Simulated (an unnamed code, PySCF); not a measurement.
Dimer: H2O (SMILES O) (first 3 atoms) with C2H2 (SMILES C#C); geometry from B3LYP-D3(BJ)/def2-TZVP.
(charge 0, multiplicity 1):
```xyz
7

O      0.0845    -0.3113    -0.1099
H      0.9437    -0.1383    -0.5090
H     -0.5401     0.2448    -0.5874
C     -0.0501    -0.1227     3.1020
C     -0.0834     0.0229     4.2910
H     -0.0188    -0.2459     2.0399
H     -0.1140     0.1477     5.3456
```

Quantity: the interaction energy.

Monomers are frozen at their geometry in the pair; levels with a basis set take the counterpoise correction.

Frozen-core correlation. CBS(a, b) extrapolates the correlation energy as X⁻³ and adds the Hartree–Fock energy of set b.

The values were computed with the unnamed code (Gaussian basis) for Hartree–Fock, density functionals and correlated methods; PySCF for the dispersion terms. Values without a source in brackets are computed.

Costs are ratios of core time to PBE/def2-TZVPPD (roughly 2.5 s), for whole runs (searches for the state included, and forces where a run took them) on one shared machine, so rough; each difference counts from -2.83 kcal/mol (MP2/CBS(aug-cc-pVTZ, aug-cc-pVQZ) + ΔCCSD(T)/aug-cc-pVTZ, a level with limits of its own).

A star marks coupled-cluster runs past 200 virtual orbitals, where the program's memory plan changes under this machine's limit, so their costs aren't comparable with smaller runs.

```
level                         basis functions   cost
----------------------------  ---------------  -----
SVWN5/def2-TZVPPD                         182   ×0.8
revPBE/def2-TZVPPD                        182     ×1
revPBE-D3(BJ)/def2-TZVPPD                 182     ×1
PBE/def2-TZVPPD                           182     ×1
PBE0/def2-TZVPPD                          182     ×1
r2SCAN-D3(BJ)/def2-TZVPPD                 182     ×1
BHLYP/def2-TZVPPD                         182     ×2
CAM-B3LYP-D3(BJ)/def2-TZVPPD              182     ×2
B97M-V/def2-TZVPPD                        182     ×2
B2PLYP-D3(BJ)/def2-TZVPPD                 182     ×3
CCSD(T)/aug-cc-pVDZ                       105     ×4
CCSD(T)/aug-cc-pVTZ                       230  ×300*
```

Each difference (kcal/mol): SVWN5/def2-TZVPPD -1.69; revPBE/def2-TZVPPD 1.41; revPBE-D3(BJ)/def2-TZVPPD 0.50; PBE/def2-TZVPPD 0.25; PBE0/def2-TZVPPD 0.15; r2SCAN-D3(BJ)/def2-TZVPPD 0.06; BHLYP/def2-TZVPPD 0.10; CAM-B3LYP-D3(BJ)/def2-TZVPPD -0.26; B97M-V/def2-TZVPPD -0.09; B2PLYP-D3(BJ)/def2-TZVPPD 0.08; CCSD(T)/aug-cc-pVDZ 0.47; CCSD(T)/aug-cc-pVTZ 0.16.

The unnamed code is a first-principles code.
